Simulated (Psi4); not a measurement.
# C2H4P+ (SMILES C1=C[PH2+]1): CAM-B3LYP/aug-cc-pVDZ

Aim: the vertical electron affinity of C2H4P+ at CAM-B3LYP/aug-cc-pVDZ, from 2 runs. 

The calculation is run with Psi4 1.11.

3 further runs of the same task are left out: 3 set aside as unsound or not needed.

## Step 1: The structure to begin with

C2H4P+ has 7 atoms, charge +1, and is taken as a singlet. As SMILES, `C1=C[PH2+]1`. Geometry: relaxed at GFN2-xTB.

Bond lengths: C1–C2 1.328 Å, C1–P3 1.783 Å, C2–P3 1.782 Å, C1–H4 1.072 Å, C2–H5 1.072 Å, P3–H6 1.380 Å, P3–H7 1.380 Å. Some angles: C1–C2–P3 68.1°, C2–C1–P3 68.1°, C1–P3–C2 43.7°, C1–C2–H5 144.9°, P3–C2–H5 147.0°, C2–C1–H4 144.8°, P3–C1–H4 147.1°, C1–P3–H6 118.5°, C1–P3–H7 118.7°, C2–P3–H6 118.8°.

## Step 2: Energy and gradient at CAM-B3LYP/aug-cc-pVDZ

File job.json:

```json
{
 "schema_name": "qcschema_input",
 "schema_version": 1,
 "molecule": {
  "schema_name": "qcschema_molecule",
  "schema_version": 2,
  "symbols": ["C", "C", "P", "H", "H", "H", "H"],
  "geometry": [-1.4710951, -1.07068103, -0.44338644, -0.47050401, 0.94890708, -1.54674083, 1.21191916, 0.07832915, 1.23839422, -2.95016484, -2.45167398, -0.54732138, -0.6210207, 2.22898866, -3.11022464, 0.8197254, 1.44815382, 3.42212394, 3.48114008, -1.18204259, 0.98715513],
  "molecular_charge": 1,
  "molecular_multiplicity": 1,
  "fix_symmetry": "c1",
  "fix_com": true,
  "fix_orientation": true
 },
 "driver": "gradient",
 "model": {
  "method": "cam-b3lyp",
  "basis": "aug-cc-pVDZ"
 },
 "keywords": {
  "puream": true,
  "e_convergence": 1e-09,
  "d_convergence": 1e-08,
  "scf_type": "pk",
  "dft_radial_points": 99,
  "dft_spherical_points": 590,
  "scf_properties": ["DIPOLE", "LOWDIN_CHARGES", "QUADRUPOLE"]
 }
}
```

Launch:

```console
psi4 --qcschema job.json -n 1 --memory 1600MB
```

stdout:

```text
[...]
  Running in c1 symmetry.
[...]
  Nuclear repulsion =   99.413318325805093
[...]
  Multiplicity = 1
[...]
  Nalpha       = 15
  Nbeta        = 15
[...]
    Number of basis functions: 109
[...]
   @RKS iter   1:  -419.41334964360129    1.69251e-01   4.59572e-03 ADIIS/DIIS
[...]
   @RKS iter  10:  -419.55704232661793   -5.09885e-11   8.48766e-09 DIIS
[...]
    Orbital Energies [Eh]
    ---------------------
    Doubly Occupied:
       1A    -77.471460     2A    -10.540289     3A    -10.539377
       4A     -6.938501     5A     -5.102033     6A     -5.099756
       7A     -5.099261     8A     -1.184540     9A     -0.943030
      10A     -0.876178    11A     -0.810281    12A     -0.757451
      13A     -0.677582    14A     -0.611624    15A     -0.601253
[...]
  @RKS Final Energy:  -419.55704232661793
   => Energetics <=
    Nuclear Repulsion Energy =             99.4133183258050934
    One-Electron Energy =                -765.2834648494897465
    Two-Electron Energy =                 272.6867595101683150
    DFT Exchange-Correlation Energy =     -26.3736553131015974
    Empirical Dispersion Energy =           0.0000000000000000
    VV10 Nonlocal Energy =                  0.0000000000000000
    Total Energy =                       -419.5570423266179318
[...]
 Multipole Moments:
 ------------------------------------------------------------------------------------
     Multipole            Electronic (a.u.)      Nuclear  (a.u.)        Total (a.u.)
 ------------------------------------------------------------------------------------
 L = 1.  Multiply by 2.5417464519 to convert [e a0] to [Debye]
 Dipole X            :         -6.8106082            7.2588727            0.4482644
 Dipole Y            :         -0.4583182            0.4877195            0.0294013
 Dipole Z            :         -6.9291100            7.3868827            0.4577728
 Magnitude           :                                                    0.6413746
 L = 2.  Multiply by 1.3450342976 to convert [e a0^2] to [Debye ang]
 Quadrupole XX       :        -71.0579317           58.2236149          -12.8343168
 Quadrupole XY       :        -10.2720500           11.1164101            0.8443601
[...]
  -Total Gradient:
     Atom            X                  Y                   Z
    ------   -----------------  -----------------  -----------------
       1       -0.018820262256    -0.025093023655     0.006607800983
       2        0.005428942555     0.024101224172    -0.020177152132
       3        0.022607827266     0.001639780719     0.023059105374
       4        0.007454900594     0.008841105133    -0.001231841764
       5       -0.000843309373    -0.008371050093     0.007980994789
       6       -0.002230897973    -0.006379376065    -0.013366591992
       7       -0.013601079920     0.005261040140    -0.002876249496
[...]
```

The result, in JSON:

```text
{
 "driver": "gradient",
 "model": {
  "method": "cam-b3lyp",
  "basis": "aug-cc-pVDZ"
 },
 "success": true,
 "return_result": [-0.018820262255852788, -0.02509302365453979, 0.006607800983316148, 0.005428942555194029, 0.024101224171553484, -0.02017715213244406, 0.022607827265716928, 0.0016397807193279683, 0.02305910537413545, 0.007454900593600947, 0.008841105133255436, -0.0012318417635897166, -0.0008433093734153269, -0.008371050092868593, 0.007980994789245438, -0.0022308979733149208, -0.006379376064846121, -0.01336659199150747, -0.013601079920487619, 0.005261040140011955, -0.002876249496044288],
 "properties": {
  "calcinfo_nbasis": 109,
  "calcinfo_nmo": 109,
  "calcinfo_nalpha": 15,
  "calcinfo_nbeta": 15,
  "calcinfo_natom": 7,
  "nuclear_repulsion_energy": 99.4133183258051,
  "return_energy": -419.55704232661793,
  "return_gradient": [-0.018820262255852788, -0.02509302365453979, 0.006607800983316148, 0.005428942555194029, 0.024101224171553484, -0.02017715213244406, 0.022607827265716928, 0.0016397807193279683, 0.02305910537413545, 0.007454900593600947, 0.008841105133255436, -0.0012318417635897166, -0.0008433093734153269, -0.008371050092868593, 0.007980994789245438, -0.0022308979733149208, -0.006379376064846121, -0.01336659199150747, -0.013601079920487619, 0.005261040140011955, -0.002876249496044288],
  "scf_one_electron_energy": -765.2834648494897,
  "scf_two_electron_energy": 272.6867595101683,
  "scf_xc_energy": -26.373655313101597,
  "scf_dipole_moment": [0.44826443745901656, 0.02940129428732241, 0.4577727642852061],
  "scf_total_energy": -419.55704232661793,
  "scf_total_gradient": [-0.018820262255852788, -0.02509302365453979, 0.006607800983316148, 0.005428942555194029, 0.024101224171553484, -0.02017715213244406, 0.022607827265716928, 0.0016397807193279683, 0.02305910537413545, 0.007454900593600947, 0.008841105133255436, -0.0012318417635897166, -0.0008433093734153269, -0.008371050092868593, 0.007980994789245438, -0.0022308979733149208, -0.006379376064846121, -0.01336659199150747, -0.013601079920487619, 0.005261040140011955, -0.002876249496044288],
  "scf_iterations": 10
 }
}
```

It took 39 s on 1 thread of AMD EPYC 9R45 (Zen 5), shared host; peak memory 0.8 GiB.

## Step 3: Doublet neutral C2H4P: a single-point energy at UCAM-B3LYP/aug-cc-pVDZ

File c2h4p.inp:

```
memory 1.6 GB

molecule geom {
  0 2
  C     -0.778470    -0.566580    -0.234630
  C     -0.248980     0.502140    -0.818500
  P      0.641320     0.041450     0.655330
  H     -1.561160    -1.297370    -0.289630
  H     -0.328630     1.179530    -1.645860
  H      0.433780     0.766330     1.810910
  H      1.842140    -0.625510     0.522380
  units angstrom
  symmetry c1
  no_reorient
  no_com
}

set globals {
  basis                aug-cc-pVDZ
  reference            uks
  puream               true
  e_convergence        1e-09
  d_convergence        1e-08
  scf_type             pk
  dft_radial_points    99
  dft_spherical_points 590
  maxiter              200
}

E, wfn = energy("cam-b3lyp", return_wfn=True)
oeprop(wfn, "LOWDIN_CHARGES", "WIBERG_LOWDIN_INDICES", "DIPOLE", title="CAM-B3LYP")
print_variables()
```

Launch:

```console
psi4 -i c2h4p.inp -o c2h4p.out -n 1
```

c2h4p.out:

```text
[...]
  Running in c1 symmetry.
[...]
  Nuclear repulsion =   99.413318340834124
[...]
  Multiplicity = 2
[...]
  Nalpha       = 16
  Nbeta        = 15
[...]
    Number of basis functions: 109
[...]
   @UKS iter   1:  -419.32702967321762    2.55571e-01   7.55353e-03 ADIIS/DIIS
[...]
   @UKS iter  17:  -419.72616076357173   -3.64935e-11   4.91988e-09 DIIS
[...]
   @S^2 Observed:                7.558241935E-01
[...]
    Orbital Energies [Eh]
    ---------------------
    Alpha Occupied:
       1A    -77.233844     2A    -10.254450     3A    -10.253623
       4A     -6.700213     5A     -4.863922     6A     -4.862572
       7A     -4.859849     8A     -0.924623     9A     -0.710386
      10A     -0.628172    11A     -0.559651    12A     -0.536923
      13A     -0.422599    14A     -0.369370    15A     -0.368131
      16A     -0.137032
    Alpha Virtual:
      17A      0.002524    18A      0.009481    19A      0.028247
      20A      0.033206    21A      0.043899    22A      0.046940
      23A      0.089651    24A      0.090164    25A      0.096883
[...]
  @UKS Final Energy:  -419.72616076357173
   => Energetics <=
    Nuclear Repulsion Energy =             99.4133183408341239
    One-Electron Energy =                -772.9040133881885595
    Two-Electron Energy =                 280.3048421778932493
    DFT Exchange-Correlation Energy =     -26.5403078941105690
    Empirical Dispersion Energy =           0.0000000000000000
    VV10 Nonlocal Energy =                  0.0000000000000000
    Total Energy =                       -419.7261607635717269
[...]
 Multipole Moments:
 ------------------------------------------------------------------------------------
     Multipole            Electronic (a.u.)      Nuclear  (a.u.)        Total (a.u.)
 ------------------------------------------------------------------------------------
 L = 1.  Multiply by 2.5417464519 to convert [e a0] to [Debye]
 Dipole X            :         -6.5510261            7.2588727            0.7078465
 Dipole Y            :         -0.4431974            0.4877194            0.0445221
 Dipole Z            :         -6.6633130            7.3868827            0.7235697
 Magnitude           :                                                    1.0132039
[...]
```

It took 49 s on 1 thread of AMD EPYC 9R45 (Zen 5), shared host; peak memory 0.8 GiB.

## Step 4: Results

Level: CAM-B3LYP/aug-cc-pVDZ.

```
                                                 quantity          value
                             singlet C2H4P+: total energy  -419.55704 Eh
                              singlet C2H4P+: HOMO energy      -16.36 eV
                              singlet C2H4P+: LUMO energy       -5.49 eV
                            singlet C2H4P+: HOMO–LUMO gap       10.87 eV
                 singlet C2H4P+: largest force on an atom     1.663 eV/Å
                      doublet neutral C2H4P: total energy  -419.72616 Eh
                     doublet neutral C2H4P: dipole moment         2.58 D
doublet neutral C2H4P: HOMO energy (highest over α and β)       -3.73 eV
 doublet neutral C2H4P: LUMO energy (lowest over α and β)        0.04 eV
                              doublet neutral C2H4P: ⟨S²⟩          0.756
      vertical electron affinity (to the doublet neutral)       4.602 eV
```

What this shows: At fixed nuclei the extra electron is bound by 4.60 eV (106 kcal/mol). The largest force (singlet C2H4P+) is 1.66 eV/Å: the shape isn't a stationary point for this species at this level.
